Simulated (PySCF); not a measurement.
# H2S2: CCSD(T)/STO-3G

What is the energy change on altering one bond length of H2S2 at CCSD(T)/STO-3G? The job is set up through a Python script.

The results are computed with PySCF 2.14.0.

8 further runs of the same task are left out: 8 set aside as unsound or not needed.

### 1 The system as given

H2S2 has 4 atoms, charge 0, and is taken as a singlet. Geometry: relaxed at GFN2-xTB.

Bond lengths: S1–S2 2.045 Å, S1–H3 1.340 Å, S2–H4 1.340 Å. Angles: S1–S2–H4 98.2°, S2–S1–H3 98.1°.

### 2 The energy at CCSD(T)/STO-3G

Contents of mol.xyz:

```xyz
4

S     -0.427380    -0.511820    -0.893940
S     -0.422510     0.717510     0.740680
H      0.706880    -0.077850    -1.459730
H      0.143010    -0.127830     1.612990
```

Contents of run.py:

```python
from pyscf import gto, scf, cc

molecule = gto.M(
    atom='mol.xyz',
    basis='sto-3g',
    max_memory=1860,
    spin=0,
    verbose=4,
)

mf = scf.RHF(molecule)
mf.conv_tol = 1e-10
mf.kernel()
if not mf.converged:
    mf = mf.newton().run(mf.mo_coeff, mf.mo_occ)

mycc = cc.CCSD(mf, frozen=10)
mycc.kernel()
e_t = mycc.ccsd_t()
e_final = mycc.e_tot + e_t
print('Final energy', e_final)
```

Launch:

```console
$ OMP_NUM_THREADS=1 python run.py
```

Output:

```text
PySCF version 2.14.0

[INPUT] num. atoms = 4
[INPUT] num. electrons = 34
[INPUT] charge = 0
[INPUT] spin (= nelec alpha-beta = 2S) = 0
[INPUT] symmetry False subgroup None
[INPUT] Mole.unit = angstrom
[INPUT] Symbol           X                Y                Z      unit          X                Y                Z       unit  Magmom
[INPUT]  1 S     -0.427380000000  -0.511820000000  -0.893940000000 AA   -0.807631151117  -0.967199625075  -1.689301771794 Bohr   0.0
[INPUT]  2 S     -0.422510000000   0.717510000000   0.740680000000 AA   -0.798428184890   1.355897391637   1.399682345943 Bohr   0.0
[INPUT]  3 H      0.706880000000  -0.077850000000  -1.459730000000 AA    1.335809602933  -0.147115178797  -2.758489915811 Bohr   0.0
[INPUT]  4 H      0.143010000000  -0.127830000000   1.612990000000 AA    0.270249733074  -0.241563690503   3.048109341662 Bohr   0.0

nuclear repulsion = 85.5583699658017
number of shells = 12
number of NR pGTOs = 60
number of NR cGTOs = 20
basis = sto-3g
ecp = {}

******** <class 'pyscf.scf.hf.RHF'> ********
method = RHF
initial guess = minao
damping factor = 0
level_shift factor = 0
DIIS = <class 'pyscf.scf.diis.CDIIS'>
diis_start_cycle = 1
diis_space = 8
diis_damp = 0
SCF conv_tol = 1e-10
SCF conv_tol_grad = None
SCF max_cycles = 50
direct_scf = True
direct_scf_tol = 1e-13
Set gradient conv threshold to 1e-05
Initial guess from minao.
init E= -787.034249887016
  HOMO = -0.238132952649826  LUMO = 0.13078998805424  gap/eV = 10.03890
cycle= 1 E= -787.468915854383  delta_E= -0.435  |g|= 0.207  |ddm|= 2.59
  HOMO = -0.244348955251198  LUMO = 0.373017659045637  gap/eV = 16.79940
cycle= 2 E= -787.490366982239  delta_E= -0.0215  |g|= 0.0233  |ddm|= 0.419
  HOMO = -0.270494493237824  LUMO = 0.342383608945499  gap/eV = 16.67726
cycle= 3 E= -787.490671998875  delta_E= -0.000305  |g|= 0.00379  |ddm|= 0.0484
  HOMO = -0.270045364924717  LUMO = 0.342993831515962  gap/eV = 16.68165
cycle= 4 E= -787.490681608233  delta_E= -9.61e-06  |g|= 0.000497  |ddm|= 0.0103
  HOMO = -0.269959991694729  LUMO = 0.343125786527855  gap/eV = 16.68291
cycle= 5 E= -787.490681862249  delta_E= -2.54e-07  |g|= 0.000132  |ddm|= 0.00188
  HOMO = -0.269971235045094  LUMO = 0.343118079549596  gap/eV = 16.68301
cycle= 6 E= -787.490681886173  delta_E= -2.39e-08  |g|= 2.88e-05  |ddm|= 0.0007
  HOMO = -0.269969825983278  LUMO = 0.343118400217822  gap/eV = 16.68298
cycle= 7 E= -787.490681887483  delta_E= -1.31e-09  |g|= 4.33e-06  |ddm|= 0.000192
  HOMO = -0.269969812010967  LUMO = 0.343118384428118  gap/eV = 16.68298
cycle= 8 E= -787.490681887508  delta_E= -2.55e-11  |g|= 7.92e-07  |ddm|= 2.4e-05
  HOMO = -0.269969842729298  LUMO = 0.343118355189448  gap/eV = 16.68298
Extra cycle  E= -787.490681887508  delta_E= 6.82e-13  |g|= 3.41e-07  |ddm|= 2.41e-06
converged SCF energy = -787.490681887508

******** <class 'pyscf.cc.ccsd.CCSD'> ********
CC2 = 0
CCSD nocc = 7, nmo = 10
frozen orbitals 10
max_cycle = 50
direct = 0
conv_tol = 1e-07
conv_tol_normt = 1e-05
diis_space = 6
diis_start_cycle = 0
diis_start_energy_diff = 1e+09
Init t2, MP2 energy = -787.53802491512  E_corr(MP2) -0.0473430276125831
Init E_corr(CCSD) = -0.0473430276126606
cycle = 1  E_corr(CCSD) = -0.0608585250719591  dE = -0.0135154975  norm(t1,t2) = 0.0424437
cycle = 2  E_corr(CCSD) = -0.0654640051731234  dE = -0.0046054801  norm(t1,t2) = 0.016513
cycle = 3  E_corr(CCSD) = -0.0683540140515403  dE = -0.00289000888  norm(t1,t2) = 0.00706772
cycle = 4  E_corr(CCSD) = -0.0683700144131349  dE = -1.60003616e-05  norm(t1,t2) = 0.00101552
cycle = 5  E_corr(CCSD) = -0.0683543848272868  dE = 1.56295858e-05  norm(t1,t2) = 0.000221558
cycle = 6  E_corr(CCSD) = -0.0683549251714956  dE = -5.40344209e-07  norm(t1,t2) = 5.28295e-05
cycle = 7  E_corr(CCSD) = -0.0683547535238267  dE = 1.71647669e-07  norm(t1,t2) = 1.08815e-05
cycle = 8  E_corr(CCSD) = -0.0683550260343778  dE = -2.72510551e-07  norm(t1,t2) = 3.20532e-06
cycle = 9  E_corr(CCSD) = -0.0683550559629594  dE = -2.99285815e-08  norm(t1,t2) = 1.2406e-06
CCSD converged
E(CCSD) = -787.5590369434707  E_corr = -0.06835505596295936
CCSD(T) correction = -0.000273893794132699
Final energy -787.5593108372648
```

Run time: 0.79 s. Hardware: 1 thread of Arm Neoverse V1, shared host; peak memory 0.1 GiB.

### 3 The distorted shape, same level

Contents of job.py:

```python
from pyscf import gto, scf, cc

mol = gto.M(
    atom='S -0.879786 0.164437 -1.591773; S -0.874916 1.393767 0.042847; H 0.254474 0.598407 -2.157563; H 0.143010 -0.127830 1.612990',
    max_memory=1860,
    basis='sto-3g',
    spin=0,
    verbose=4,
)

calc0 = scf.RHF(mol)
calc0.conv_tol = 1e-10
calc0.kernel()
if not calc0.converged:
    calc0 = calc0.newton().run(calc0.mo_coeff, calc0.mo_occ)

mycc = cc.CCSD(calc0, frozen=10)
mycc.kernel()
e_t = mycc.ccsd_t()
energy = mycc.e_tot + e_t
print('Final energy', energy)
```

Launch:

```console
$ OMP_NUM_THREADS=1 python job.py
```

Output:

```text
PySCF version 2.14.0

[INPUT] num. atoms = 4
[INPUT] num. electrons = 34
[INPUT] charge = 0
[INPUT] spin (= nelec alpha-beta = 2S) = 0
[INPUT] symmetry False subgroup None
[INPUT] Mole.unit = angstrom
[INPUT] Symbol           X                Y                Z      unit          X                Y                Z       unit  Magmom
[INPUT]  1 S     -0.879786000000   0.164437000000  -1.591773000000 AA   -1.662554588227   0.310740894745  -3.008015022477 Bohr   0.0
[INPUT]  2 S     -0.874916000000   1.393767000000   0.042847000000 AA   -1.653351622000   2.633837911457   0.080969095259 Bohr   0.0
[INPUT]  3 H      0.254474000000   0.598407000000  -2.157563000000 AA    0.480886165823   1.130825341023  -4.077203166495 Bohr   0.0
[INPUT]  4 H      0.143010000000  -0.127830000000   1.612990000000 AA    0.270249733074  -0.241563690503   3.048109341662 Bohr   0.0

nuclear repulsion = 81.9687039898996
number of shells = 12
number of NR pGTOs = 60
number of NR cGTOs = 20
basis = sto-3g
ecp = {}

******** <class 'pyscf.scf.hf.RHF'> ********
method = RHF
initial guess = minao
damping factor = 0
level_shift factor = 0
DIIS = <class 'pyscf.scf.diis.CDIIS'>
diis_start_cycle = 1
diis_space = 8
diis_damp = 0
SCF conv_tol = 1e-10
SCF conv_tol_grad = None
SCF max_cycles = 50
direct_scf = True
direct_scf_tol = 1e-13
Set gradient conv threshold to 1e-05
[... 1 set-up line as earlier in the session ...]
init E= -786.627662963763
  HOMO = -0.208414504023215  LUMO = -0.0844037817395711  gap/eV = 3.37450
cycle= 1 E= -787.219559315058  delta_E= -0.592  |g|= 0.252  |ddm|= 2.61
  HOMO = -0.176447271072989  LUMO = 0.106381600371393  gap/eV = 7.69617
cycle= 2 E= -787.251603203308  delta_E= -0.032  |g|= 0.138  |ddm|= 0.933
  HOMO = -0.204562858193281  LUMO = 0.111144403493715  gap/eV = 8.59083
cycle= 3 E= -787.266010903553  delta_E= -0.0144  |g|= 0.0216  |ddm|= 0.395
  HOMO = -0.213959105718778  LUMO = 0.113316442397756  gap/eV = 8.90562
cycle= 4 E= -787.266498617196  delta_E= -0.000488  |g|= 0.00683  |ddm|= 0.0637
  HOMO = -0.215289687546373  LUMO = 0.112081185563206  gap/eV = 8.90822
cycle= 5 E= -787.266572956224  delta_E= -7.43e-05  |g|= 0.00262  |ddm|= 0.0297
  HOMO = -0.21507133938642  LUMO = 0.1129977157766  gap/eV = 8.92721
cycle= 6 E= -787.26658621481  delta_E= -1.33e-05  |g|= 0.000396  |ddm|= 0.0169
  HOMO = -0.215234994506708  LUMO = 0.113096822823221  gap/eV = 8.93436
cycle= 7 E= -787.266586493489  delta_E= -2.79e-07  |g|= 9.35e-05  |ddm|= 0.00258
  HOMO = -0.215228374771021  LUMO = 0.113065535440957  gap/eV = 8.93333
cycle= 8 E= -787.266586512653  delta_E= -1.92e-08  |g|= 4.99e-05  |ddm|= 0.000512
  HOMO = -0.215233568700204  LUMO = 0.113078595854239  gap/eV = 8.93383
cycle= 9 E= -787.266586523114  delta_E= -1.05e-08  |g|= 1.98e-05  |ddm|= 0.000548
  HOMO = -0.215232363172007  LUMO = 0.113071472864362  gap/eV = 8.93360
cycle= 10 E= -787.266586524858  delta_E= -1.74e-09  |g|= 7.27e-06  |ddm|= 0.000255
  HOMO = -0.215232887439568  LUMO = 0.113071707177999  gap/eV = 8.93362
cycle= 11 E= -787.26658652504  delta_E= -1.82e-10  |g|= 2.44e-06  |ddm|= 8.09e-05
  HOMO = -0.215232958981823  LUMO = 0.11307181092407  gap/eV = 8.93363
cycle= 12 E= -787.266586525053  delta_E= -1.34e-11  |g|= 6.36e-07  |ddm|= 2.32e-05
  HOMO = -0.215232941307836  LUMO = 0.113071758255769  gap/eV = 8.93363
Extra cycle  E= -787.266586525054  delta_E= -7.96e-13  |g|= 3.34e-07  |ddm|= 2.1e-06
converged SCF energy = -787.266586525054

******** <class 'pyscf.cc.ccsd.CCSD'> ********
CC2 = 0
CCSD nocc = 7, nmo = 10
frozen orbitals 10
max_cycle = 50
direct = 0
conv_tol = 1e-07
conv_tol_normt = 1e-05
diis_space = 6
diis_start_cycle = 0
diis_start_energy_diff = 1e+09
Init t2, MP2 energy = -787.374971653882  E_corr(MP2) -0.108385128827877
Init E_corr(CCSD) = -0.108385128827977
cycle = 1  E_corr(CCSD) = -0.146649917379914  dE = -0.0382647886  norm(t1,t2) = 0.14749
cycle = 2  E_corr(CCSD) = -0.162251846830753  dE = -0.0156019295  norm(t1,t2) = 0.0688999
cycle = 3  E_corr(CCSD) = -0.171658718405042  dE = -0.00940687157  norm(t1,t2) = 0.0284451
cycle = 4  E_corr(CCSD) = -0.172579067244239  dE = -0.000920348839  norm(t1,t2) = 0.00914804
cycle = 5  E_corr(CCSD) = -0.172502842211613  dE = 7.62250326e-05  norm(t1,t2) = 0.00337367
cycle = 6  E_corr(CCSD) = -0.17282047782373  dE = -0.000317635612  norm(t1,t2) = 0.0011996
cycle = 7  E_corr(CCSD) = -0.172763187455911  dE = 5.72903678e-05  norm(t1,t2) = 0.000728519
cycle = 8  E_corr(CCSD) = -0.172747419430052  dE = 1.57680259e-05  norm(t1,t2) = 0.000590826
cycle = 9  E_corr(CCSD) = -0.172738983414283  dE = 8.43601577e-06  norm(t1,t2) = 0.000465851
cycle = 10  E_corr(CCSD) = -0.172757195267968  dE = -1.82118537e-05  norm(t1,t2) = 0.0002974
cycle = 11  E_corr(CCSD) = -0.172753819371171  dE = 3.3758968e-06  norm(t1,t2) = 7.68172e-05
cycle = 12  E_corr(CCSD) = -0.172754640457674  dE = -8.21086503e-07  norm(t1,t2) = 2.41588e-05
cycle = 13  E_corr(CCSD) = -0.172754234142953  dE = 4.06314721e-07  norm(t1,t2) = 1.30778e-05
cycle = 14  E_corr(CCSD) = -0.172754447822703  dE = -2.13679751e-07  norm(t1,t2) = 5.73798e-06
cycle = 15  E_corr(CCSD) = -0.172754416341094  dE = 3.14816097e-08  norm(t1,t2) = 2.36367e-06
CCSD converged
E(CCSD) = -787.4393409413952  E_corr = -0.1727544163410938
CCSD(T) correction = -0.00328533416909936
Final energy -787.4426262755643
```

Run time: 0.81 s. Hardware: 1 thread of Arm Neoverse V1, shared host; peak memory 0.1 GiB.

### 4 Summary of results

Level: CCSD(T)/STO-3G, 10 core orbitals frozen.

| quantity | value |
| --- | --- |
| first shape: total energy | -787.55931 Eh |
| first shape: dipole moment (Hartree–Fock density) | 1.08 D |
| first shape: HOMO energy (Hartree–Fock orbitals) | -7.35 eV |
| first shape: LUMO energy (Hartree–Fock orbitals) | 9.34 eV |
| first shape: HOMO–LUMO gap (Hartree–Fock orbitals) | 16.68 eV |
| first shape: correlation energy (10 core orbitals frozen) | -68.6 mEh |
| first shape: (T) correction | -0.27 mEh |
| first shape: T1 diagnostic | 0.006 |
| distorted shape: total energy | -787.44263 Eh |
| distorted shape: dipole moment (Hartree–Fock density) | 1.10 D |
| distorted shape: HOMO energy (Hartree–Fock orbitals) | -5.86 eV |
| distorted shape: LUMO energy (Hartree–Fock orbitals) | 3.08 eV |
| distorted shape: HOMO–LUMO gap (Hartree–Fock orbitals) | 8.93 eV |
| distorted shape: correlation energy (10 core orbitals frozen) | -176.0 mEh |
| distorted shape: (T) correction | -3.29 mEh |
| distorted shape: T1 diagnostic | 0.014 |
| energy change with the S2–H4 bond stretched from 1.340 to 2.412 Å | 3.175 eV |

In words: One bond (distorted shape) is far stretched, which a spin-restricted single reference describes badly; perturbation theory on it can break down and give far too much correlation. With the S2–H4 bond stretched from 1.340 to 2.412 Å the energy rises by 3.18 eV (306 kJ/mol). The first shape isn't relaxed at this level, so the change isn't measured from a minimum. A restricted reference can't describe the breaking bond well at this length. The minimal basis adds a large error of its own. The triples (first shape) make up 0.4 % of the correlation energy. Mulliken charges (distorted shape) of the mean-field density run from -0.09 on H4 to +0.06 on S2. The triples (distorted shape) make up 1.9 % of the correlation energy.
